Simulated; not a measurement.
A run for the program: R-wB97M-V/def2-TZVPPD on H2S (SMILES S) with ghost functions, monomers drawn apart or pushed together. Files ending in .json are basis or fitting sets from the Basis Set Exchange.

Input:
```yaml
crystal:
  periodic: [false, false, false]
  atoms:
    - {symbol: S, position_ang: [0.17902421, 0.15321057, -0.49990647]}
    - {symbol: H, position_ang: [0.31789063, -1.17979088, -0.42046149]}
    - {symbol: H, position_ang: [0.66804189, 0.33445388, 0.73996336]}
basis:
  gaussian:
    orbitals: def2-TZVPPD.json
    ghost_atoms:
      - {symbol: C, position_ang: [-1.22466335, -0.29423074, 2.82328559]}
      - {symbol: C, position_ang: [0.03218848, -0.02962041, 3.02008803]}
      - {symbol: C, position_ang: [1.29333423, 0.23848142, 3.19883491]}
      - {symbol: H, position_ang: [-1.88090724, -0.55304280, 3.64611073]}
      - {symbol: H, position_ang: [-1.64973207, -0.25912711, 1.82633446]}
      - {symbol: H, position_ang: [1.63134374, 1.24893970, 3.39895220]}
      - {symbol: H, position_ang: [2.04569496, -0.54133838, 3.16488188]}
hamiltonian:
  xc: {name: wB97M-V}
scf: {lower_state_search: off}
```

Task: Give the final energy of this run.

Result: -399.3750 hartree.

Task: How many basis functions does it have, and what does it roughly cost on one machine?

Result: 264 functions; very roughly 9 core-seconds.
